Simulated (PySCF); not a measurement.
**BH₄−: NMR shifts in solvents**

Aim: compute the NMR shifts of BH₄− (`[BH4-]`), and see what a dielectric continuum does where one was used.

Computed with PySCF 2.14.0, with density-fitted response routines of our own, on a single molecule, in the gas phase or a continuum. Atoms count from 0, in the outputs and in this text.

### Step 1. The molecule as given

5 atoms, charge -1, multiplicity 1; geometry from: GFN2-xTB.

Bonds of the start (Å): B0–H1 1.23, B0–H2 1.23, B0–H3 1.23, B0–H4 1.23.

### Step 2. Relaxing the molecule at PBE0-D3(BJ)/def2-SVP

What the job is given:

```
{"job": {"xc": "PBE0", "basis": "def2-SVP", "d3": "d3bj", "grid": 1, "kind": "geom"}, "charge": -1, "multiplicity": 1}
B      0.003770     0.000750    -0.006690
H     -0.782840    -0.819510    -0.473570
H      0.165780    -0.221240     1.191120
H     -0.450420     1.132380    -0.156220
H      1.080950    -0.086680    -0.589010
```

What it wrote:

```text
step   0  E = -27.17949708  max force = 0.008829
step   1  E = -27.18031495  max force = 0.000817
step   2  E = -27.18032247  max force = 0.000045
optimisation converged
```

Wall time 0.8 s (1 thread, shared host).

Step by step:

```tsv
step	energy from step 0 (eV)	largest force component (eV/Å)
0	0.0000	0.4540
1	-0.0223	0.0420
2	-0.0225	0.0023
```

Distances of close pairs at the start and the end, largest changes first:

```tsv
bond	before (Å)	after (Å)	change (Å)
B0–H4	1.228	1.252	+0.025
B0–H3	1.229	1.252	+0.024
B0–H1	1.229	1.252	+0.024
B0–H2	1.229	1.252	+0.023
```

The end geometry stands in the next job.

```tsv
at the end point	value
point group (found at 0.08 Å tolerance)	Td
rotational constants (GHz, main isotopes)	119.9, 119.9, 119.9
```

### Step 3. Shielding tensors: PBE0/pcSseg-1 in chloroform

What the job is given:

```
{"job": {"kind": "nmr", "xc": "PBE0", "basis": "pcSseg-1", "solvent": "chloroform", "pop": false}, "charge": -1, "multiplicity": 1}
B      0.003511     0.001078    -0.006854
H     -0.797840    -0.835656    -0.482079
H      0.168700    -0.225478     1.213592
H     -0.459389     1.154776    -0.158347
H      1.102258    -0.089020    -0.600682
```

Method: GIAO PBE0/pcSseg-1 NMR shielding, non-relativistic, IEF-PCM chloroform.

What it wrote:

```text
coarse grid: 3568 points
cycle   1  E = -27.2132622351  dE = -3.647e-01  |g| = 3.869e-01  |ddm| = 1.529e+00
cycle   2  E = -27.2258066149  dE = -1.254e-02  |g| = 3.641e-01  |ddm| = 9.392e-01
cycle   3  E = -27.2772346521  dE = -5.143e-02  |g| = 2.805e-03  |ddm| = 4.059e-01
cycle   4  E = -27.2772380301  dE = -3.378e-06  |g| = 2.210e-04  |ddm| = 5.890e-03
final grid: 32696 points
cycle   5  E = -27.2835641168  dE = -5.070e-06  |g| = 2.022e-03  |ddm| = 7.269e-03
cycle   6  E = -27.2835642465  dE = -1.297e-07  |g| = 1.868e-03  |ddm| = 3.605e-03
cycle   7  E = -27.2835654692  dE = -1.223e-06  |g| = 3.779e-05  |ddm| = 1.841e-03
cycle   8  E = -27.2835654698  dE = -5.954e-10  |g| = 2.273e-06  |ddm| = 6.158e-05
converged SCF energy = -27.2835654698

GIAO shielding tensors (ppm)
atom      isotropic    diamagn.    paramagn.     s11        s22        s33       span
  0 B      152.289     188.972     -36.682    152.284    152.290    152.294      0.010
  1 H       31.621      30.185       1.437     30.372     30.372     34.119      3.747
  2 H       31.620      30.182       1.438     30.370     30.370     34.118      3.748
  3 H       31.620      30.183       1.436     30.370     30.371     34.118      3.748
  4 H       31.622      30.186       1.435     30.372     30.372     34.120      3.748
```

Run time: 0.5 s. Hardware: 1 thread, shared host.

The references, computed at this level on geometries of the same kind, shield at (ppm): ¹H TMS 31.25, ¹¹B BF3·OEt2 101.2. Their shielding less the atom's gives the shift. The references are single molecules in the same continuum. Atoms listed in one row are averaged.

```tsv
atoms	environment	σ (ppm)	δ (ppm)
H1, H2, H3, H4	hydrogen on a boron	31.62	-0.37
B0	boron bonded to 4 H	152.3	-51.1
```

### Step 4. NMR shieldings: PBE0/pcSseg-1 in dimethylsulfoxide

What the job is given:

```
{"job": {"kind": "nmr", "xc": "PBE0", "basis": "pcSseg-1", "solvent": "dimethylsulfoxide", "pop": false}, "charge": -1, "multiplicity": 1}
B      0.003511     0.001078    -0.006854
H     -0.797840    -0.835656    -0.482079
H      0.168700    -0.225478     1.213592
H     -0.459389     1.154776    -0.158347
H      1.102258    -0.089020    -0.600682
```

With the program's defaults for keys left out, this is: GIAO PBE0/pcSseg-1 NMR shielding, non-relativistic, IEF-PCM dimethylsulfoxide.

What it wrote:

```text
coarse grid: 3568 points
cycle   1  E = -27.2339220056  dE = -3.853e-01  |g| = 3.854e-01  |ddm| = 1.529e+00
cycle   2  E = -27.2470852695  dE = -1.316e-02  |g| = 3.593e-01  |ddm| = 9.165e-01
cycle   3  E = -27.2971298310  dE = -5.004e-02  |g| = 2.742e-03  |ddm| = 3.920e-01
cycle   4  E = -27.2971330861  dE = -3.255e-06  |g| = 2.126e-04  |ddm| = 5.832e-03
final grid: 32696 points
cycle   5  E = -27.3034597677  dE = -5.093e-06  |g| = 2.029e-03  |ddm| = 7.285e-03
cycle   6  E = -27.3034599198  dE = -1.522e-07  |g| = 1.859e-03  |ddm| = 3.552e-03
cycle   7  E = -27.3034611298  dE = -1.210e-06  |g| = 3.740e-05  |ddm| = 1.805e-03
cycle   8  E = -27.3034611304  dE = -5.933e-10  |g| = 2.512e-06  |ddm| = 6.537e-05
converged SCF energy = -27.3034611304

GIAO shielding tensors (ppm)
atom      isotropic    diamagn.    paramagn.     s11        s22        s33       span
  0 B      152.451     189.171     -36.721    152.443    152.452    152.457      0.014
  1 H       31.639      30.218       1.421     30.383     30.383     34.153      3.770
  2 H       31.637      30.215       1.423     30.380     30.381     34.151      3.771
  3 H       31.638      30.217       1.421     30.380     30.381     34.151      3.771
  4 H       31.640      30.220       1.420     30.383     30.383     34.154      3.771
```

Run time: 0.5 s. Hardware: 1 thread, shared host.

In short: δ B0 -51.1, H1 -0.40 ppm (means over like atoms).

### Step 5. Shielding tensors: PBE0/pcSseg-1 in water

What the job is given:

```
{"job": {"kind": "nmr", "xc": "PBE0", "basis": "pcSseg-1", "solvent": "water", "pop": false}, "charge": -1, "multiplicity": 1}
B      0.003511     0.001078    -0.006854
H     -0.797840    -0.835656    -0.482079
H      0.168700    -0.225478     1.213592
H     -0.459389     1.154776    -0.158347
H      1.102258    -0.089020    -0.600682
```

With the program's defaults for keys left out, this is: GIAO PBE0/pcSseg-1 NMR shielding, non-relativistic, IEF-PCM water.

What it wrote:

```text
coarse grid: 3568 points
cycle   1  E = -27.2348482468  dE = -3.863e-01  |g| = 3.854e-01  |ddm| = 1.529e+00
cycle   2  E = -27.2480415687  dE = -1.319e-02  |g| = 3.591e-01  |ddm| = 9.155e-01
cycle   3  E = -27.2980229477  dE = -4.998e-02  |g| = 2.740e-03  |ddm| = 3.913e-01
cycle   4  E = -27.2980261990  dE = -3.251e-06  |g| = 2.124e-04  |ddm| = 5.833e-03
final grid: 32696 points
cycle   5  E = -27.3043529049  dE = -5.094e-06  |g| = 2.029e-03  |ddm| = 7.286e-03
cycle   6  E = -27.3043530582  dE = -1.532e-07  |g| = 1.858e-03  |ddm| = 3.549e-03
cycle   7  E = -27.3043542673  dE = -1.209e-06  |g| = 3.739e-05  |ddm| = 1.803e-03
cycle   8  E = -27.3043542679  dE = -5.938e-10  |g| = 2.529e-06  |ddm| = 6.562e-05
converged SCF energy = -27.3043542679

GIAO shielding tensors (ppm)
atom      isotropic    diamagn.    paramagn.     s11        s22        s33       span
  0 B      152.458     189.180     -36.722    152.450    152.460    152.465      0.014
  1 H       31.640      30.220       1.420     30.383     30.383     34.154      3.771
  2 H       31.638      30.216       1.422     30.380     30.381     34.153      3.772
  3 H       31.638      30.218       1.420     30.381     30.382     34.153      3.772
  4 H       31.641      30.222       1.419     30.384     30.384     34.155      3.772
```

Run time: 0.5 s. Hardware: 1 thread, shared host.

In short: δ B0 -51.1, H1 -0.40 ppm (means over like atoms).

### Step 6. Nuclear shieldings: PBE0/pcSseg-1 in acetonitrile

What the job is given:

```
{"job": {"kind": "nmr", "xc": "PBE0", "basis": "pcSseg-1", "solvent": "acetonitrile", "pop": false}, "charge": -1, "multiplicity": 1}
B      0.003511     0.001078    -0.006854
H     -0.797840    -0.835656    -0.482079
H      0.168700    -0.225478     1.213592
H     -0.459389     1.154776    -0.158347
H      1.102258    -0.089020    -0.600682
```

With the program's defaults for keys left out, this is: GIAO PBE0/pcSseg-1 NMR shielding, non-relativistic, IEF-PCM acetonitrile.

What it wrote:

```text
coarse grid: 3568 points
cycle   1  E = -27.2332033294  dE = -3.846e-01  |g| = 3.855e-01  |ddm| = 1.529e+00
cycle   2  E = -27.2463434247  dE = -1.314e-02  |g| = 3.595e-01  |ddm| = 9.173e-01
cycle   3  E = -27.2964369321  dE = -5.009e-02  |g| = 2.744e-03  |ddm| = 3.925e-01
cycle   4  E = -27.2964401903  dE = -3.258e-06  |g| = 2.129e-04  |ddm| = 5.832e-03
final grid: 32696 points
cycle   5  E = -27.3027668528  dE = -5.092e-06  |g| = 2.029e-03  |ddm| = 7.284e-03
cycle   6  E = -27.3027670042  dE = -1.514e-07  |g| = 1.859e-03  |ddm| = 3.554e-03
cycle   7  E = -27.3027682147  dE = -1.211e-06  |g| = 3.741e-05  |ddm| = 1.806e-03
cycle   8  E = -27.3027682153  dE = -5.933e-10  |g| = 2.500e-06  |ddm| = 6.518e-05
converged SCF energy = -27.3027682153

GIAO shielding tensors (ppm)
atom      isotropic    diamagn.    paramagn.     s11        s22        s33       span
  0 B      152.445     189.164     -36.720    152.437    152.446    152.451      0.014
  1 H       31.639      30.217       1.422     30.382     30.383     34.151      3.769
  2 H       31.637      30.214       1.423     30.380     30.380     34.150      3.770
  3 H       31.637      30.216       1.421     30.380     30.381     34.150      3.770
  4 H       31.639      30.219       1.420     30.383     30.383     34.152      3.770
```

It took 0.5 s on 1 thread, shared host.

Key values: δ B0 -51.1, H1 -0.40 ppm (means over like atoms).

### Step 7. Nuclear shieldings: PBE0/pcSseg-1 in benzene

What the job is given:

```
{"job": {"kind": "nmr", "xc": "PBE0", "basis": "pcSseg-1", "solvent": "benzene", "pop": false}, "charge": -1, "multiplicity": 1}
B      0.003511     0.001078    -0.006854
H     -0.797840    -0.835656    -0.482079
H      0.168700    -0.225478     1.213592
H     -0.459389     1.154776    -0.158347
H      1.102258    -0.089020    -0.600682
```

Method: GIAO PBE0/pcSseg-1 NMR shielding, non-relativistic, IEF-PCM benzene.

What it wrote:

```text
coarse grid: 3568 points
cycle   1  E = -27.1884499247  dE = -3.400e-01  |g| = 3.887e-01  |ddm| = 1.529e+00
cycle   2  E = -27.2003517673  dE = -1.190e-02  |g| = 3.694e-01  |ddm| = 9.658e-01
cycle   3  E = -27.2533931350  dE = -5.304e-02  |g| = 2.908e-03  |ddm| = 4.216e-01
cycle   4  E = -27.2533967319  dE = -3.597e-06  |g| = 2.346e-04  |ddm| = 6.081e-03
final grid: 32696 points
cycle   5  E = -27.2597220130  dE = -5.045e-06  |g| = 2.008e-03  |ddm| = 7.251e-03
cycle   6  E = -27.2597221185  dE = -1.055e-07  |g| = 1.870e-03  |ddm| = 3.645e-03
cycle   7  E = -27.2597233458  dE = -1.227e-06  |g| = 3.848e-05  |ddm| = 1.875e-03
cycle   8  E = -27.2597233464  dE = -6.113e-10  |g| = 2.164e-06  |ddm| = 5.984e-05
converged SCF energy = -27.2597233464

GIAO shielding tensors (ppm)
atom      isotropic    diamagn.    paramagn.     s11        s22        s33       span
  0 B      152.116     188.739     -36.623    152.112    152.116    152.119      0.008
  1 H       31.598      30.143       1.455     30.358     30.358     34.079      3.722
  2 H       31.597      30.141       1.456     30.356     30.356     34.078      3.723
  3 H       31.596      30.142       1.455     30.355     30.356     34.078      3.723
  4 H       31.598      30.144       1.454     30.357     30.357     34.080      3.723
```

Run time: 0.4 s. Hardware: 1 thread, shared host.

Key values: δ B0 -51.1, H1 -0.34 ppm (means over like atoms).

### Step 8. NMR shieldings: PBE0/pcSseg-1 in methanol

What the job is given:

```
{"job": {"kind": "nmr", "xc": "PBE0", "basis": "pcSseg-1", "solvent": "methanol", "pop": false}, "charge": -1, "multiplicity": 1}
B      0.003511     0.001078    -0.006854
H     -0.797840    -0.835656    -0.482079
H      0.168700    -0.225478     1.213592
H     -0.459389     1.154776    -0.158347
H      1.102258    -0.089020    -0.600682
```

Method: GIAO PBE0/pcSseg-1 NMR shielding, non-relativistic, IEF-PCM methanol.

What it wrote:

```text
coarse grid: 3568 points
cycle   1  E = -27.2329183803  dE = -3.843e-01  |g| = 3.855e-01  |ddm| = 1.529e+00
cycle   2  E = -27.2460493262  dE = -1.313e-02  |g| = 3.596e-01  |ddm| = 9.176e-01
cycle   3  E = -27.2961622216  dE = -5.011e-02  |g| = 2.744e-03  |ddm| = 3.927e-01
cycle   4  E = -27.2961654810  dE = -3.259e-06  |g| = 2.130e-04  |ddm| = 5.832e-03
final grid: 32696 points
cycle   5  E = -27.3024921359  dE = -5.092e-06  |g| = 2.029e-03  |ddm| = 7.284e-03
cycle   6  E = -27.3024922870  dE = -1.510e-07  |g| = 1.859e-03  |ddm| = 3.555e-03
cycle   7  E = -27.3024934978  dE = -1.211e-06  |g| = 3.741e-05  |ddm| = 1.807e-03
cycle   8  E = -27.3024934984  dE = -5.931e-10  |g| = 2.495e-06  |ddm| = 6.510e-05
converged SCF energy = -27.3024934984

GIAO shielding tensors (ppm)
atom      isotropic    diamagn.    paramagn.     s11        s22        s33       span
  0 B      152.442     189.161     -36.719    152.435    152.444    152.449      0.014
  1 H       31.639      30.217       1.422     30.382     30.383     34.151      3.769
  2 H       31.636      30.213       1.423     30.380     30.380     34.150      3.770
  3 H       31.637      30.215       1.421     30.380     30.381     34.150      3.770
  4 H       31.639      30.218       1.421     30.383     30.383     34.152      3.769
```

Run time: 0.5 s. Hardware: 1 thread, shared host.

This run: δ B0 -51.1, H1 -0.40 ppm (means over like atoms).

(Part 1 of 2 ends here.)
